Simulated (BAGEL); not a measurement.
# SiHCl (SMILES [SiH]Cl): NEVPT2(12,9)/6-31G(d) (density fitting with cc-pvqz-jkfit, spherical functions)

What is the vertical singlet–triplet gap of SiHCl at NEVPT2(12,9)/6-31G* (density fitting with cc-pvqz-jkfit, spherical functions)? 

Program for the calculation: BAGEL 1.2.2.

2 further runs of the same task are left out: 2 set aside as unsound or not needed.

### Step 1. The molecule

SiHCl: 3 atoms, total charge 0, spin state singlet. As SMILES, `[SiH]Cl`. The coordinates come from a PBE0-D4/def2-TZVP relaxation.

Bond lengths: Si1–Cl2 2.077 Å, Si1–H3 1.529 Å. Angles: Cl2–Si1–H3 94.7°.

### Step 2. A single-point energy at NEVPT2(12,9)/6-31G(d) (density fitting with cc-pvqz-jkfit, spherical functions)

File calc.json:

```json
{ "bagel" : [

{
  "title" : "molecule",
  "basis" : "6-31gs.json",
  "df_basis" : "cc-pvqz-jkfit",
  "angstrom" : true,
  "geometry" : [
    { "atom" : "Si", "xyz" : [   -0.548300,    0.570970,   -0.233910 ] },
    { "atom" : "Cl", "xyz" : [    1.275420,    0.352820,    0.736230 ] },
    { "atom" : "H", "xyz" : [   -0.727130,   -0.923790,   -0.502320 ] }
  ]
},
{
  "title" : "hf",
  "charge" : 0
},
{
  "title" : "nevpt2",
  "nstate" : 1,
  "nact" : 9,
  "nclosed" : 10,
  "charge" : 0,
  "maxiter" : 200,
  "natocc" : true,
  "ncore" : 10
},
{
  "title" : "print",
  "file" : "orbitals.molden",
  "orbitals" : true
}

]}
```

The basis set 6-31G* is read from a file made from the Basis Set Exchange's data (not shown).

Run with:

```console
$ BAGEL_NUM_THREADS=1 BAGEL calc.json > calc.out
```

Log:

```text
* using 1 threads per process

  ===============================================================
  ===============================================================

  *** Geometry ***

  { "atom" : "Si", "xyz" : [     -1.036137,      1.078977,     -0.442026 ] },
  { "atom" : "Cl", "xyz" : [      2.410194,      0.666733,      1.391273 ] },
  { "atom" : "H", "xyz" : [     -1.374077,     -1.745710,     -0.949247 ] },

  Number of auxiliary basis functions:      347

  Since a DF basis is specified, we compute 2- and 3-index integrals:
    o Being stored without compression. Storage requirement is 0.004 GB

  Number of basis functions:       38
  Number of electrons      :       32

    * METHOD: MOLECULE                             0.10

  *** RHF ***

  === Nuclear Repulsion ===
    68.8355159980

      * DIIS with orbital gradients will be used.

  === RHF iteration (6-31gs.json) ===
      0       -748.92446217          0.01193579           0.02
      1       -748.96156819          0.00476321           0.02
      2       -748.96740761          0.00101683           0.02
      3       -748.96794603          0.00019403           0.02
      4       -748.96796620          0.00006540           0.02
      5       -748.96796858          0.00002166           0.01
      6       -748.96796885          0.00000436           0.02
      7       -748.96796886          0.00000088           0.02
      8       -748.96796887          0.00000015           0.02
      9       -748.96796887          0.00000005           0.02
     10       -748.96796887          0.00000001           0.02
     11       -748.96796887          0.00000000           0.02
    * SCF iteration converged.

    * Permanent dipole moment:
           (    0.575668,     0.100494,     0.325586) a.u.

    * METHOD: HF                                   0.27

    * freezing 10 orbitals
  ---------------------------
      CASSCF calculation
  ---------------------------

    * nstate   :      1
    * nclosed  :     10
    * nact     :      9
    * nvirt    :     19
  === CASSCF iteration (6-31gs.json) ===

    * Using the second-order algorithm

      0  0      -748.98610758     2.40e-03      0.14

      1  0      -749.01095403     1.56e-03      0.16

      2  0      -749.01509473     5.04e-04      0.15

      3  0      -749.01564420     3.22e-04      0.13

      4  0      -749.01597890     2.58e-04      0.12

      5  0      -749.01623946     2.09e-04      0.13

      6  0      -749.01642569     1.62e-04      0.16

      7  0      -749.01654462     1.24e-04      0.17

      8  0      -749.01661546     9.57e-05      0.18

      9  0      -749.01665668     7.46e-05      0.18

     10  0      -749.01668066     5.82e-05      0.16

     11  0      -749.01669464     4.52e-05      0.16

     12  0      -749.01670278     3.48e-05      0.16

     13  0      -749.01670750     2.66e-05      0.15

     14  0      -749.01671021     2.03e-05      0.15

     15  0      -749.01671175     1.54e-05      0.15

     16  0      -749.01671263     1.16e-05      0.15

     17  0      -749.01671313     8.74e-06      0.15

     18  0      -749.01671341     6.56e-06      0.18

     19  0      -749.01671356     4.92e-06      0.16

     20  0      -749.01671365     3.68e-06      0.14

     21  0      -749.01671370     2.75e-06      0.14

     22  0      -749.01671373     2.06e-06      0.14

     23  0      -749.01671374     1.53e-06      0.14

     24  0      -749.01671375     1.15e-06      0.14

     25  0      -749.01671375     8.54e-07      0.14

     26  0      -749.01671376     6.37e-07      0.14

     27  0      -749.01671376     4.75e-07      0.15

     28  0      -749.01671376     3.54e-07      0.14

     29  0      -749.01671376     2.64e-07      0.15

     30  0      -749.01671376     1.96e-07      0.15

     31  0      -749.01671376     1.46e-07      0.14

     32  0      -749.01671376     1.09e-07      0.14

     33  0      -749.01671376     8.13e-08      0.14

     34  0      -749.01671376     6.06e-08      0.14

     35  0      -749.01671376     4.51e-08      0.14

     36  0      -749.01671376     3.36e-08      0.14

     37  0      -749.01671376     2.50e-08      0.14

     38  0      -749.01671376     1.87e-08      0.14

     39  0      -749.01671376     1.39e-08      0.14

     40  0      -749.01671376     1.04e-08      0.14

     41  0      -749.01671376     7.73e-09      0.13

    * Second-order optimization converged. *

     guess   0:   closed 111111...            open .........

  === FCI iteration ===

      0  0      -748.96685280     2.79e-03      0.00
      1  0      -749.01267029     9.34e-04      0.00
      2  0      -749.01639103     2.96e-04      0.00
      3  0      -749.01667945     8.77e-05      0.00
      4  0      -749.01671177     2.30e-05      0.00
      5  0      -749.01671362     6.72e-06      0.00
      6  0      -749.01671375     1.83e-06      0.00
      7  0      -749.01671376     5.34e-07      0.00
      8  0      -749.01671376     1.29e-07      0.00
      9  0      -749.01671376     3.00e-08      0.00
     10  0      -749.01671376     7.86e-09      0.00
     11  0      -749.01671376     1.97e-09      0.00
     12  0      -749.01671376     5.18e-10      0.00
     13  0      -749.01671376     1.41e-10      0.00
     14  0 *    -749.01671376     4.44e-11      0.00

     * ci vector, state   0, <S^2> = -0.0000
       222222...    -0.9704704976
       22222.2..     0.1831871360
       2222.2.2.     0.0770804725
       222.22..2     0.0549717595

  === DF-NEVPT2 calculation ===

    * 3-index integral transformation done
    * assembly done

      NEVPT2 correlation energy:   -0.1388391541      0.02

          (+0)      0.0000000000
          (+0)'     0.0000000000
          (+1)      0.0000000000
          (+1)'     0.0000000000
          (+2)      0.0000000000
          (-1)      0.0000000000
          (-1)'    -0.0470995350
          (-2)     -0.0917396191

      NEVPT2 total energy:       -749.1555529148

    * METHOD: NEVPT2                              38.26

    * METHOD: PRINT                                0.00

  ===============================================================
```

It took 41 s on 1 thread of Intel Xeon 6975P-C (Granite Rapids), shared host; peak memory 1.3 GiB.

### Step 3. The triplet at the same level

File calc.json:

```json
{ "bagel": [

{
  "title": "molecule",
  "basis": "6-31gs.json",
  "df_basis": "cc-pvqz-jkfit",
  "angstrom": true,
  "geometry": [
    { "atom": "Si", "xyz": [      -0.548300,       0.570970,      -0.233910 ] },
    { "atom": "Cl", "xyz": [       1.275420,       0.352820,       0.736230 ] },
    { "atom": "H", "xyz": [      -0.727130,      -0.923790,      -0.502320 ] }
  ]
},

{
  "title": "hf"
},

{
  "title": "casscf",
  "nstate": 1,
  "nact": 9,
  "nclosed": 10,
  "nspin": 2,
  "maxiter": 200,
  "natocc": true
},

{
  "title": "nevpt2",
  "nstate": 1,
  "nact": 9,
  "nclosed": 10,
  "nspin": 2,
  "maxiter": 200,
  "natocc": true,
  "ncore": 10
},

{
  "title": "print",
  "file": "orbitals.molden",
  "orbitals": true
}

]}
```

The basis set 6-31G* is read from a file made from the Basis Set Exchange's data (not shown).

Run with:

```console
$ BAGEL_NUM_THREADS=1 BAGEL calc.json > calc.out
```

Log:

```text
* using 1 threads per process

  ===============================================================
  ===============================================================

  *** Geometry ***

  { "atom" : "Si", "xyz" : [     -1.036137,      1.078977,     -0.442026 ] },
  { "atom" : "Cl", "xyz" : [      2.410194,      0.666733,      1.391273 ] },
  { "atom" : "H", "xyz" : [     -1.374077,     -1.745710,     -0.949247 ] },

  Number of auxiliary basis functions:      347

  Since a DF basis is specified, we compute 2- and 3-index integrals:
    o Being stored without compression. Storage requirement is 0.004 GB

  Number of basis functions:       38
  Number of electrons      :       32

    * METHOD: MOLECULE                             0.11

  *** RHF ***

  === Nuclear Repulsion ===
    68.8355159980

      * DIIS with orbital gradients will be used.

  === RHF iteration (6-31gs.json) ===
      0       -748.92446217          0.01193579           0.02
      1       -748.96156819          0.00476321           0.02
      2       -748.96740761          0.00101683           0.02
      3       -748.96794603          0.00019403           0.02
      4       -748.96796620          0.00006540           0.02
      5       -748.96796858          0.00002166           0.02
      6       -748.96796885          0.00000436           0.02
      7       -748.96796886          0.00000088           0.02
      8       -748.96796887          0.00000015           0.02
      9       -748.96796887          0.00000005           0.02
     10       -748.96796887          0.00000001           0.02
     11       -748.96796887          0.00000000           0.02
    * SCF iteration converged.

    * Permanent dipole moment:
           (    0.575668,     0.100494,     0.325586) a.u.

    * METHOD: HF                                   0.29

  ---------------------------
      CASSCF calculation
  ---------------------------

    * nstate   :      1
    * nclosed  :     10
    * nact     :      9
    * nvirt    :     19
  === CASSCF iteration (6-31gs.json) ===

    * Using the second-order algorithm

      0  0      -748.92001336     1.01e-02      0.08

      1  0      -748.94926273     1.49e-03      0.13

      2  0      -748.95876559     7.96e-04      0.10

      3  0      -748.96019161     3.81e-04      0.14

      4  0      -748.96044747     1.91e-04      0.16

      5  0      -748.96052518     1.09e-04      0.18

      6  0      -748.96055595     6.73e-05      0.17

      7  0      -748.96056889     4.31e-05      0.19

      8  0      -748.96057438     2.80e-05      0.18

      9  0      -748.96057670     1.83e-05      0.18

     10  0      -748.96057769     1.19e-05      0.17

     11  0      -748.96057810     7.78e-06      0.16

     12  0      -748.96057828     5.07e-06      0.18

     13  0      -748.96057835     3.30e-06      0.18

     14  0      -748.96057838     2.15e-06      0.16

     15  0      -748.96057839     1.39e-06      0.18

     16  0      -748.96057840     9.05e-07      0.17

     17  0      -748.96057840     5.88e-07      0.13

     18  0      -748.96057840     3.81e-07      0.12

     19  0      -748.96057840     2.47e-07      0.17

     20  0      -748.96057840     1.60e-07      0.13

     21  0      -748.96057840     1.04e-07      0.15

     22  0      -748.96057840     6.74e-08      0.14

     23  0      -748.96057840     4.37e-08      0.14

     24  0      -748.96057840     2.83e-08      0.14

     25  0      -748.96057840     1.84e-08      0.13

     26  0      -748.96057840     1.19e-08      0.13

     27  0      -748.96057840     7.75e-09      0.12

    * Second-order optimization converged. *

     guess   0:   closed 11111....            open .....11..

  === FCI iteration ===

      0  0      -748.92571180     3.11e-03      0.00
      1  0      -748.95825218     8.85e-04      0.00
      2  0      -748.96037120     2.77e-04      0.00
      3  0      -748.96056080     7.61e-05      0.00
      4  0      -748.96057654     2.38e-05      0.00
      5  0      -748.96057816     7.98e-06      0.00
      6  0      -748.96057836     3.60e-06      0.00
      7  0      -748.96057840     1.16e-06      0.00
      8  0      -748.96057840     3.56e-07      0.00
      9  0      -748.96057840     1.12e-07      0.00
     10  0      -748.96057840     3.26e-08      0.00
     11  0      -748.96057840     1.03e-08      0.00
     12  0      -748.96057840     3.17e-09      0.00
     13  0      -748.96057840     9.48e-10      0.00
     14  0      -748.96057840     2.80e-10      0.00
     15  0 *    -748.96057840     8.31e-11      0.00

     * ci vector, state   0, <S^2> = 2.0000
       22222aa..     0.9848688359
       2222.aa2.    -0.0741546227
       222.2aa.2    -0.0579736324
       2222.2aa.     0.0540339514

    * METHOD: CASSCF                               4.30

    * freezing 10 orbitals

  === DF-NEVPT2 calculation ===

    * 3-index integral transformation done
    * assembly done

      NEVPT2 correlation energy:   -0.1381514512      0.03

          (+0)      0.0000000000
          (+0)'     0.0000000000
          (+1)      0.0000000000
          (+1)'     0.0000000000
          (+2)      0.0000000000
          (-1)      0.0000000000
          (-1)'    -0.0461213044
          (-2)     -0.0920301468

      NEVPT2 total energy:       -749.0987298533

    * METHOD: NEVPT2                              36.37

    * METHOD: PRINT                                0.00

  ===============================================================
```

Wall time 43 s (1 thread of Intel Xeon 6975P-C (Granite Rapids), shared host); peak memory 1.2 GiB.

### Step 4. What came out

At NEVPT2(12,9)/6-31G* (density fitting with cc-pvqz-jkfit, spherical functions), 10 core orbitals frozen:

| quantity | value |
| --- | --- |
| singlet: total energy | -749.15555 Eh |
| triplet: total energy | -749.09873 Eh |
| vertical energy of the triplet above the singlet | 1.546 eV |

In words: At this shape the triplet lies 1.55 eV (36 kcal/mol) above the singlet.
